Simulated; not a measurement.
Input:

Input:
```yaml
crystal:
  periodic: [false, false, false]
  atoms:
    - {symbol: C, position_ang: [0.00514113, -0.00331061, 1.49779011]}
    - {symbol: C, position_ang: [0.00056548, 0.02470296, 0.18925168]}
    - {symbol: H, position_ang: [0.01030878, -0.74888768, 2.27760864]}
    - {symbol: C, position_ang: [-0.00643171, 1.31181270, -0.59526904]}
    - {symbol: H, position_ang: [-0.00709440, 2.18033142, 0.06039938]}
    - {symbol: H, position_ang: [0.87060517, 1.36572641, -1.24685854]}
    - {symbol: H, position_ang: [-0.88825279, 1.35983653, -1.24083432]}
    - {symbol: C, position_ang: [0.00198932, -1.24513478, -0.63655897]}
    - {symbol: H, position_ang: [0.00711454, -2.13749620, -0.01263847]}
    - {symbol: H, position_ang: [-0.88090288, -1.27691550, -1.28146295]}
    - {symbol: H, position_ang: [0.88063626, -1.27101664, -1.28749636]}
basis:
  gaussian:
    orbitals: cc-pVTZ
hamiltonian:
  xc: pbe
magnetization: {spin_polarized: true, initial_magnetization: 1}
correlation: {method: rpa, electrons: outside_noble_gas}
```

Question: Predict the final energy.

Answer: -156.58698 Eh (RPA@PBE/cc-pVTZ). The basis has 218 functions.

It need not be the lowest isomer of its formula.
